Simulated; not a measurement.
System: 1T (CdI2-type) PtSe2. Method: PBE-D4 (PAW).

Rigid layers of the crystal as relaxed at this level are moved apart or together:

```tsv
run	k mesh	layer repeat (Å)	energy against free layers (meV/Å²)	gap on the mesh (eV)
1	12×12×8	4.78	-37.19	0.000
2	12×12×8	4.93	-36.83	0.000
3	12×12×8	5.08	-35.16	0.000
4	12×12×6	5.28	-32.22	0.000
5	12×12×6	5.58	-27.48	0.184
6	12×12×6	6.08	-19.97	0.558
7	12×12×6	7.08	-9.23	1.049
8	12×12×4	9.08	-2.09	1.334
```

The lowest energy of these points lies at a layer repeat of 4.78 Å, the shortest one run. The crystal is still under compression there and under tension at 4.93 Å, so the minimum of the curve lies between these two.

Spin–orbit coupling is not included.
